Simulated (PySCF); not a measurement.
## Assignment exercise: C₄H₁₁N

Molfile (atoms numbered from 1):
```
C4H11N
     RDKit          3D

 16 15  0  0  0  0  0  0  0  0999 V2000
   -0.1888    0.4946   -1.3493 C   0  0  0  0  0  0  0  0  0  0  0  0
   -0.0966   -0.0447    0.0841 C   0  0  0  0  0  0  0  0  0  0  0  0
    0.7833   -1.2930    0.1107 C   0  0  0  0  0  0  0  0  0  0  0  0
    0.4938    1.0253    1.0005 C   0  0  0  0  0  0  0  0  0  0  0  0
   -1.4030   -0.4158    0.6252 N   0  0  0  0  0  0  0  0  0  0  0  0
    0.7998    0.7676   -1.7524 H   0  0  0  0  0  0  0  0  0  0  0  0
   -0.8267    1.3929   -1.3863 H   0  0  0  0  0  0  0  0  0  0  0  0
   -0.6287   -0.2601   -2.0216 H   0  0  0  0  0  0  0  0  0  0  0  0
    0.8388   -1.6966    1.1323 H   0  0  0  0  0  0  0  0  0  0  0  0
    1.8027   -1.0707   -0.2394 H   0  0  0  0  0  0  0  0  0  0  0  0
    0.3688   -2.0785   -0.5426 H   0  0  0  0  0  0  0  0  0  0  0  0
    0.5632    0.6475    2.0310 H   0  0  0  0  0  0  0  0  0  0  0  0
   -0.1421    1.9259    1.0113 H   0  0  0  0  0  0  0  0  0  0  0  0
    1.4970    1.3287    0.6646 H   0  0  0  0  0  0  0  0  0  0  0  0
   -2.0245    0.3922    0.6069 H   0  0  0  0  0  0  0  0  0  0  0  0
   -1.8374   -1.1160    0.0247 H   0  0  0  0  0  0  0  0  0  0  0  0
  1  2  1  0
  2  3  1  0
  2  4  1  0
  2  5  1  0
  1  6  1  0
  1  7  1  0
  1  8  1  0
  3  9  1  0
  3 10  1  0
  3 11  1  0
  4 12  1  0
  4 13  1  0
  4 14  1  0
  5 15  1  0
  5 16  1  0
M  END
```

Non-relativistic Hamiltonian, one averaged value for each set of equivalent atoms, a single conformation, gas phase. Shieldings: GIAO PBE0/pcSseg-1; PBE0-D3(BJ)/def2-SVP geometry; J: B3LYP/pcJ-1 (spin–dipole term only in couplings to heteroatoms); PySCF 2.14.

Scale: ¹³C and ¹H against TMS (reference shieldings calculated alike).

**Question.** Assign these signals to the numbered atoms. ¹³C{¹H} NMR (computed): δ 46.3, 34.1.

**Answer.** 
46.3 → C2, fully substituted sp3 carbon bonded to N: the inductive effect lowers its shielding
34.1 → C1/C3/C4, methyl carbon: saturated and bonded to C and H only

**Question.** Assign these signals to the numbered atoms. ¹H NMR (500 MHz, computed): δ 1.07 (s, 9H), 0.25 (br s, 2H).

**Answer.** 
```tsv
δ (ppm)	atoms	environment	reason
1.07	H6/H7/H8/H9/H10/H11/H12/H13/H14	hydrogen on a methyl carbon	–
0.25	H15/H16	hydrogen on an amine nitrogen	exchangeable; this is the value without hydrogen bonding to other molecules
```

Exchangeable OH/NH protons stand at their gas-phase positions; hydrogen bonding in a real sample shifts them, mostly to higher δ. Shifts are as computed. Against solution values, carbons near 30 ppm lie about +2 ppm off and those near 130 ppm about +4 ppm. Of 246 compounds with measured shifts, 49 miss one by over three times the rms of a fit or turn the order of signals round; such compounds aren't used in these exercises.

Wall time of the runs with 16 atoms in the input: PBE0/pcSseg-1 NMR shielding, 9.6 s; B3LYP/pcJ-1 indirect spin-spin coupling, 23 s. They ran on one thread (processor not recorded). Each time covers all that its run computed.
